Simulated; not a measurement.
Results of G0W0@PBEsol (plane waves, hard PAW, contour deformation, complete-basis limit) for PbCl2 (Pnma, No. 62).

Numerical settings: largest k mesh 4×2×2 (not extrapolated in the mesh).

Cell (measured lattice):

PbCl2 has the orthorhombic space group Pnma (No. 62), Pearson symbol oP12. Cell: a = 7.6204 Å, b = 4.5342 Å, c = 9.0452 Å, α = β = γ = 90.00°. Pb on 4c sees 7 Cl at 2.869–3.070 Å. Cl1 on 4c has 4 Pb at 2.952–3.070 Å (tetrahedral). Cl2 on 4c has 1 Pb at 2.869 Å and 2 Pb at 3.061 Å (trigonal pyramidal). (Neighbours: up to the widest gap in distance over summed covalent radii, below 1.35, at either atom; cation-cation and far metal-metal contacts left out.)

### Question
Estimate the band gap that the calculation returns.

### Answer

* **band gap**: 4.97 eV

Note: filled d or f shells below the valence bands can shift G0W0 gaps through exchange with them, which wasn't tested here; the correction to the complete basis was taken at k points off the band edges; cell and atoms aren't relaxed at this level; the gap holds a correction of +0.23 eV to the complete basis, taken at k points off the band edges; the gap is lowered by 0.09 eV for band edges off the mesh, as the parent functional finds them.

Spin–orbit coupling is not included; with these elements it can move the gap by several tenths of an eV or more.

Computed values are for the static lattice.

The result took very roughly 6 core-hours.
